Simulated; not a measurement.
**K₃Sb (P6₃/mmc, No. 194)**

Method: PBE-D4 (plane waves, PAW).

Numerical settings: plane-wave cutoff 500 eV, scalar-relativistic PAW data made under PBE.

Cell (relaxed at this level):

K₃Sb is taken in the hexagonal space group P6₃/mmc (No. 194), Pearson symbol hP8. Lattice parameters: a = b = 6.0640 Å, c = 10.7606 Å, α = β = 90.00°, γ = 120.00°. Sb on 2c is coordinated by 5 K at 3.501–3.566 Å and 6 K at 3.943 Å. K1 on 2b is surrounded by 3 Sb at 3.501 Å (trigonal planar). K2 on 4f is coordinated by 1 Sb at 3.566 Å and 3 Sb at 3.943 Å (tetrahedral). (Neighbours: up to the widest gap in distance over summed covalent radii, below 1.35, at either atom; cation-cation and far metal-metal contacts left out.)

For K₃Sb (P6₃/mmc, No. 194), the volume per atom is 42.83 Å³/atom, the lattice parameter a is 6.064 Å and the lattice parameter c comes out as 10.761 Å.

Spin–orbit coupling is not included.

Computed values are for the static lattice.
